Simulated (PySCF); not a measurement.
An unknown is described by computed data only.

Formula: C4H4O2.

| Quantity | Value |
| --- | --- |
| Dipole | 1.89 D [B97-2/pcSseg-2] |
| NMR, other nuclei | isotropic shieldings of nuclei other than C and H, by class: -109 (1 O), 133 (1 O) ppm [GIAO B97-2/pcSseg-2] |
| 1H NMR | chemical shifts (computed TMS as zero) by class: 3.66 (3 H), 2.31 (1 H) ppm [GIAO B97-2/pcSseg-2] |
| Rotational structure | rotational constants A, B, C: 9.722, 2.450, 1.981 GHz [PBE0-D3(BJ)/def2-TZVP] |
| 13C NMR | chemical shifts (computed TMS as zero) by class: 160.0 (1 C), 79.3 (1 C), 79.0 (1 C), 55.4 (1 C) ppm [GIAO B97-2/pcSseg-2] |

The electronic properties come from PySCF, for the isolated species, density fitting. Levels stand in brackets. One conformer (not necessarily the lowest) at the PBE0-D3(BJ)/def2-TZVP geometry, without solvent, vibrations or thermal averaging. NMR values are class means; diastereotopic atoms form classes of their own.

Problem. Give a SMILES that accounts for the data.

Solution. Numbering: `[CH:1]#[C:2][C:3](=[O:4])[O:5][CH3:6]`. Its formula, C4H4O2, gives 3 degrees of unsaturation: 0 rings and 3 π bonds in the structure found. 4 carbons fall into 4 classes; from least to most shielded: ester carbonyl carbon [C3] (160.0 ppm), alkyne carbon [C2] (79.3 ppm), terminal alkyne carbon [C1] (79.0 ppm), methoxy carbon [C6] (55.4 ppm). Hydrogen classes from least to most shielded: 3 H on a methoxy carbon, C6 (3.66 ppm), 1 H on a terminal alkyne carbon, C1 (2.31 ppm). The other shieldings belong to: -109 ppm, ester carbonyl oxygen [O4]; 133 ppm, ester single-bonded oxygen [O5]. The optimised geometry has point group Cs and is an asymmetric top. Structure: `C#CC(=O)OC`. Computed isomers that give other values at the same levels: `O=C1C=CCO1` (rotational constant A: 8.345 GHz; this holds for the one conformer computed); `C=C1CC(=O)O1` (rotational constant A: 12.336 GHz; this holds for the one conformer computed). The assignments are read from this structure; whether some other isomer fits the data as well wasn't checked.

Shape of the structure used: `[CH:1]#[C:2][C:3](=[O:4])[O:5][CH3:6]`: C2–C3–O5–C6 180°.

Wall times with 10 atoms in the input: B97-2/pcSseg-2 NMR shielding, 49 s; PBE0-D3(BJ)/def2-TZVP geometry optimisation (3 runs), 95 s to 4 min each. They ran on one thread of various Arm Neoverse processors. This isn't a like-for-like benchmark. The hosts were shared with other jobs.
